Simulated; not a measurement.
Ga–AlH–O⁺, triplet in cc-pVDZ: errors against UCCSDT(Q)

Geometry: that of the Ga–AlH–O, quartet, kept fixed.

| atom | x (Å) | y (Å) | z (Å) |
| --- | --- | --- | --- |
| Ga | 0.0000 | -0.0638 | 1.1177 |
| Al | 0.0000 | 0.5348 | -1.3267 |
| O | 0.0000 | -0.7516 | -2.5157 |
| H | 0.0000 | 2.0267 | -1.8643 |

Basis cc-pVDZ. Correlated methods freeze the noble-gas cores and the filled d shells of p-block atoms, which leaves 12 electrons in 44 orbitals. R marks a restricted (for open shells ROHF) determinant, U an unrestricted one. Active spaces: frontier = (10e, 10o) about the gap. No spin–orbit coupling is included, and no scalar relativity.

Full CI isn't at hand for all of this; UCCSDT(Q) serves as the reference, and is uncertain by the last step of the cluster series or more. The frozen core follows each run's orbitals, which can shift R against U totals by a few meV for light atoms and by up to 0.1 eV past Ca.

- UHF ⟨S²⟩: 2.031
- T1 diagnostic (RCCSD): 0.0344
- largest doubles amplitude (RCCSD): 0.039
- T1 diagnostic (UCCSD): 0.0261

```json
{"level": "UHF", "E − E(UCCSDT(Q)) (kJ/mol)": "677.2", "wall time": "–"}
{"level": "UMP2", "E − E(UCCSDT(Q)) (kJ/mol)": "110.7", "wall time": "–"}
{"level": "UCCSD", "E − E(UCCSDT(Q)) (kJ/mol)": "20.0", "wall time": "–"}
{"level": "UCCSD(T)", "E − E(UCCSDT(Q)) (kJ/mol)": "5.0", "wall time": "29 s"}
{"level": "UCCSDT", "E − E(UCCSDT(Q)) (kJ/mol)": "1.7", "wall time": "–"}
```

Run but not shown, since their state, orbitals or frozen core can't be matched to the reference's or they repeat it: RHF, RMP2, RCCSD, RCCSD(T), BCCD(T), RCCSDT, RCCSDT(Q), CASSCF (frontier space), NEVPT2 (frontier space).

Times hold each run's SCF and search for its determinant on a shared host, so for small cases they say little of a method's own cost; they ran on 1 thread of Arm Neoverse V2.
